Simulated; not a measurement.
Two isomers of C4H5F: A = `C#CC(C)F`, B = `CC1(F)C=C1`.

Gas-phase electronic energies from the program, PBE0-D4/def2-TZVP geometries. CCSD(T)/CBS adds triple-zeta CCSD(T) − MP2 to the extrapolated MP2 energy (def2 sets, frozen cores). DFT in def2-TZVPP. B3LYP here is the variant with VWN-RPA as its local correlation; programs differ in this.

(1) Which is lower in electronic energy at CCSD(T)/CBS, and by how much? (Estimate.)

(2) Give E(B) − E(A) in kJ/mol with CCSD(T)/def2-TZVPP, CCSD(T)/def2-SVP, BLYP-D4, PBE-D4, ωB97M-V, B3LYP, CCSD/def2-TZVPP. (Estimate.)

(3) Does the order hold for the free energy at 298.15 K (harmonic terms from PBE0-D4)? (Best estimate.)

Largest T1 diagnostic: 0.011.

Results:

(1) Computed: A, by 45.1 kJ/mol.

(2) The calculation gave: CCSD(T)/def2-TZVPP 48.2, CCSD(T)/def2-SVP 39.4, BLYP-D4 46.9, PBE-D4 22.0, ωB97M-V 35.0, B3LYP 44.7, CCSD/def2-TZVPP 49.4. None reverses the order clearly.

(3) The calculation gave: Yes: G(B) − G(A) = +45.6 kJ/mol.

At CCSD(T), def2-SVP lies −5.7 kJ/mol from the extrapolated value and def2-TZVPP +3.1 kJ/mol. From BLYP to BHLYP (50 % exact exchange), in def2-TZVPP and without D4, E(B) − E(A) moves by −3.9 kJ/mol.

Wall times of runs on species here (10 atoms): BLYP-D4/def2-TZVPP single point (2 runs), 2.9 to 3.1 s each; PBE0-D4/def2-TZVP vibrational analysis (2 runs), 3.2 to 3.4 min each. They ran on 2 threads of Arm Neoverse V1. The hosts were shared, so the times are rough. The program was a development build.
